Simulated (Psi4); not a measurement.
**CH3F (fluoromethane): HF/cc-pVDZ-F12 (sweep point 1)**

Aim: the vertical ionisation energy of CH3F (fluoromethane) at HF/cc-pVDZ-F12 (sweep point 1), from 2 runs. 

Program for the calculation: Psi4 1.11.

## (1) The structure to begin with

CH3F: 5 atoms, total charge 0, spin state singlet. SMILES: `CF`. Geometry: relaxed at PBE0-D4/def2-TZVP.

Bond lengths: C1–F2 1.376 Å, C1–H3 1.092 Å, C1–H4 1.092 Å, C1–H5 1.092 Å. Angles: F2–C1–H3 109.1°, F2–C1–H4 109.1°, F2–C1–H5 109.1°, H3–C1–H4 109.9°, H3–C1–H5 109.9°, H4–C1–H5 109.9°.

## (2) The energy at HF/cc-pVDZ-F12 (sweep point 1)

ch3f.dat

```
memory 1600 mb

molecule {
  0 1
  C     -0.050700     0.032900     0.007800
  F      1.094100    -0.710500    -0.168600
  H     -0.918700    -0.626900    -0.058000
  H     -0.104800     0.796000    -0.772000
  H     -0.019800     0.508500     0.990700
  symmetry c1
}

set puream true
set scf_type pk

energy('scf/cc-pVDZ-F12')
```

Started as:

```sh
$ psi4 -n 1 ch3f.dat ch3f.out
```

ch3f.out, shortened:

```text
[...]
  Running in c1 symmetry.
[...]
  Nuclear repulsion =   37.451250055602642
[...]
  Multiplicity = 1
[...]
  Nalpha       = 9
  Nbeta        = 9
[...]
    Number of basis functions: 87
[...]
   @RHF iter   1:  -139.05779544897689   -5.94492e-01   3.09138e-03 ADIIS/DIIS
[...]
   @RHF iter   7:  -139.09336268667045   -9.08152e-08   5.12835e-07 DIIS
[...]
    Orbital Energies [Eh]
    ---------------------
    Doubly Occupied:
       1A    -26.279441     2A    -11.307799     3A     -1.591113
       4A     -0.954984     5A     -0.696957     6A     -0.696943
       7A     -0.678276     8A     -0.529623     9A     -0.529598
[...]
  @RHF Final Energy:  -139.09336268667045
   => Energetics <=
    Nuclear Repulsion Energy =             37.4512500556026424
    One-Electron Energy =                -266.5597193608325028
    Two-Electron Energy =                  90.0151066185594004
    Total Energy =                       -139.0933626866704458
[...]
 Multipole Moments:
 ------------------------------------------------------------------------------------
     Multipole            Electronic (a.u.)      Nuclear  (a.u.)        Total (a.u.)
 ------------------------------------------------------------------------------------
 L = 1.  Multiply by 2.5417464519 to convert [e a0] to [Debye]
 Dipole X            :          2.3931444           -3.0609235           -0.6677792
 Dipole Y            :         -1.5542200            1.9878344            0.4336144
 Dipole Z            :         -0.3687351            0.4716312            0.1028961
 Magnitude           :                                                    0.8028313
[...]
```

Wall time 1.8 s (1 thread of Intel Xeon 6975P-C (Granite Rapids), shared host); peak memory 0.32 GiB.

## (3) The doublet cation at the same level

input.inp

```
memory 1600 mb

molecule {
  1 2
  C     -0.050700     0.032900     0.007800
  F      1.094100    -0.710500    -0.168600
  H     -0.918700    -0.626900    -0.058000
  H     -0.104800     0.796000    -0.772000
  H     -0.019800     0.508500     0.990700
  symmetry c1
}

set globals {
  basis cc-pVDZ-F12
  reference uhf
  puream true
  scf_type pk
  maxiter 150
}

energy("hf")
print_variables()
```

Started as:

```sh
$ psi4 -i input.inp -o input.out -n 1
```

input.out:

```text
[...]
  Running in c1 symmetry.
[...]
  Nuclear repulsion =   37.451250055602642
[...]
  Multiplicity = 2
[...]
  Nalpha       = 9
  Nbeta        = 8
[...]
    Number of basis functions: 87
[...]
   @UHF iter   1:  -138.56135262397660   -9.80488e-02   3.12767e-03 DIIS/ADIIS
[...]
   @UHF iter  15:  -138.63805213488254   -3.24239e-07   8.18546e-07 DIIS
[...]
   @S^2 Observed:                7.620523963E-01
[...]
    Orbital Energies [Eh]
    ---------------------
    Alpha Occupied:
       1A    -26.854062     2A    -11.621084     3A     -2.141036
       4A     -1.339409     5A     -1.273841     6A     -1.177063
       7A     -1.108799     8A     -0.894559     9A     -0.869441
    Alpha Virtual:
      10A     -0.117987    11A     -0.102227    12A     -0.078010
      13A     -0.075604    14A      0.004801    15A      0.014656
      16A      0.020474    17A      0.032941    18A      0.038262
      19A      0.043863    20A      0.097688    21A      0.159664
      22A      0.222120    23A      0.224538    24A      0.330092
      25A      0.332529    26A      0.340515    27A      0.382252
[...]
  @UHF Final Energy:  -138.63805213488254
   => Energetics <=
    Nuclear Repulsion Energy =             37.4512500556026424
    One-Electron Energy =                -259.2317798681497152
    Two-Electron Energy =                  83.1424776776645018
    Total Energy =                       -138.6380521348825710
  UHF NO Occupations:
  HONO-2 :    7  A 1.9986161
  HONO-1 :    8  A 1.9963652
[...]
 Multipole Moments:
 ------------------------------------------------------------------------------------
     Multipole            Electronic (a.u.)      Nuclear  (a.u.)        Total (a.u.)
 ------------------------------------------------------------------------------------
 L = 1.  Multiply by 2.5417464519 to convert [e a0] to [Debye]
 Dipole X            :          2.4012690           -3.0609235           -0.6596545
 Dipole Y            :         -1.4893649            1.9878344            0.4984695
 Dipole Z            :         -0.3897215            0.4716312            0.0819097
 Magnitude           :                                                    0.8308581
[...]
```

It took 2.3 s on 1 thread of Intel Xeon 6975P-C (Granite Rapids), shared host; peak memory 0.33 GiB.

## (4) Outcome

At HF/cc-pVDZ-F12 (sweep point 1):

| quantity | value |
| --- | --- |
| singlet CH3F: total energy | -139.09336 Eh |
| singlet CH3F: dipole moment | 2.04 D |
| singlet CH3F: HOMO energy | -14.41 eV |
| singlet CH3F: LUMO energy | 1.73 eV |
| singlet CH3F: HOMO–LUMO gap | 16.14 eV |
| doublet cation: total energy | -138.63805 Eh |
| doublet cation: HOMO energy (highest over α and β) | -23.35 eV |
| doublet cation: LUMO energy (lowest over α and β) | -9.73 eV |
| doublet cation: ⟨S²⟩ | 0.762 |
| vertical ionisation energy (to the doublet cation) | 12.390 eV |

In words: Removing an electron at fixed nuclei costs 12.39 eV (1195 kJ/mol). The negative HOMO energy of the first species, 14.41 eV, lies 2.02 eV above that difference.
